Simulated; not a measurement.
Pulling on the P1–P2 bond in P2 (multiplicity 1 held). Energies count from the point at 1.889 Å.


Signs of static correlation in cc-pV(D+d)Z, with CASSCF(10,8), from runs.

| R (Å) | T1 of restricted CCSD | ⟨S²⟩ of UHF | largest double amplitude of restricted CCSD | weight of the CASSCF reference in MRCISD | CASSCF natural occupations |
|---|---|---|---|---|---|
| 1.512 | 0.012 | 0.000 | 0.074 | 0.920 | 2.00 1.99 1.98 1.96 1.96 0.04 0.04 0.01 |
| 1.701 | 0.014 | 0.000 | 0.099 | 0.919 | 1.99 1.99 1.98 1.94 1.94 0.06 0.06 0.02 |
| 1.889 | 0.017 | 0.678 | 0.129 | 0.917 | 1.99 1.99 1.97 1.92 1.92 0.09 0.09 0.03 |
| 2.078 | 0.020 | 1.293 | 0.164 | 0.916 | 1.99 1.99 1.96 1.87 1.87 0.13 0.13 0.04 |
| 2.267 | 0.023 | 1.643 | 0.204 | 0.914 | 1.99 1.99 1.94 1.81 1.81 0.20 0.20 0.06 |
| 2.551 | 0.027 | (withheld) | 0.276 | 0.910 | 2.00 1.99 1.89 1.63 1.63 0.38 0.38 0.11 |
| 2.834 | 0.031 | 2.559 | 0.365 | 0.908 | 2.00 1.99 1.77 1.39 1.39 0.61 0.61 0.23 |
| 3.307 | 0.037 | 2.875 | (withheld) | 0.906 | 2.00 2.00 1.48 1.14 1.14 0.86 0.86 0.53 |
| 3.779 | 0.043 | 2.963 | 0.710 | 0.906 | 2.00 2.00 1.26 1.06 1.06 0.94 0.94 0.74 |
| 4.346 | 0.044 | 2.991 | 0.788 | 0.906 | 2.00 2.00 1.13 1.02 1.02 0.98 0.98 0.87 |
| 5.102 | 0.041 | 2.999 | 0.821 | 0.906 | 2.00 2.00 1.04 1.01 1.01 0.99 0.99 0.96 |
| 6.046 | 0.039 | 3.000 | 0.830 | 0.906 | 2.00 2.00 1.01 1.00 1.00 1.00 1.00 0.99 |
| 7.558 | 0.039 | 3.000 | 0.832 | 0.906 | 2.00 2.00 1.00 1.00 1.00 1.00 1.00 1.00 |

Some entries are withheld; supply them.


- 2.551, ⟨S²⟩ of UHF: 2.075
- 3.307, largest double amplitude of restricted CCSD: 0.553

Doubts at one or more of the structures used: a restricted determinant that unrestricted orbitals would lower (R-CCSD(T)/cc-pV(D+d)Z); other coupled-cluster roots lie near (R-CCSD(T)/cc-pV(D+d)Z); a spin-contaminated determinant (U-CCSD(T)/cc-pV(D+d)Z); T1 above 0.05 (U-CCSD(T)/cc-pV(D+d)Z); the program's own flag: large difference (U-CCSD(T)/cc-pV(D+d)Z).
